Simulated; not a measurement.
The volume per atom in a series of structures.

Cell A: LaBi (rock salt, Fm-3m), 2 atoms in the cell; this is a cell from a database of computed structures that this text hasn't matched to a measured one, k-point mesh 12×12×12 on the run's own vectors.
```xyz
2
Lattice="0.0000 3.3294 3.3294 3.3294 0.0000 3.3294 3.3294 3.3294 0.0000" Properties=species:S:1:pos:R:3 pbc="T T T"
La     3.3294     3.3294     3.3294
Bi     0.0000     0.0000     0.0000
```

Cell B: LaBi (P6₃/mmc), 4 atoms in the cell; this is a structure built by hand that this text hasn't matched to a measured one, k-point mesh 12×12×6 on the run's own vectors.
```yaml
crystal:
  lattice:
    - [5.65634, 0.00000, 0.00000]
    - [-2.82817, 4.89853, 0.00000]
    - [0.00000, 0.00000, 6.58864]
  atoms:
    - { symbol: La, position: [0.33333, 0.66667, 0.93750] }
    - { symbol: La, position: [0.66667, 0.33333, 0.43750] }
    - { symbol: Bi, position: [0.33333, 0.66667, 0.43750] }
    - { symbol: Bi, position: [0.66667, 0.33333, 0.93750] }
```

Computed with an electronic-structure code (plane waves, PAW), the program's default PAW set. Each column's cells are at rest at that level. No structure search was made; lower ones may exist. The meshes named are those of the closing points.

Values (Å³):

| system | PBE | r2SCAN (own geometry) |
|---|---|---|
| A | 36.91 | 36.97 |
| B | 45.64 | 45.39 |

With PBE the value of B exceeds that of A by 8.73 Å³. With r2SCAN (own geometry) the value of B exceeds that of A by 8.42 Å³.

The program is a quantum-chemistry and plane-wave code.
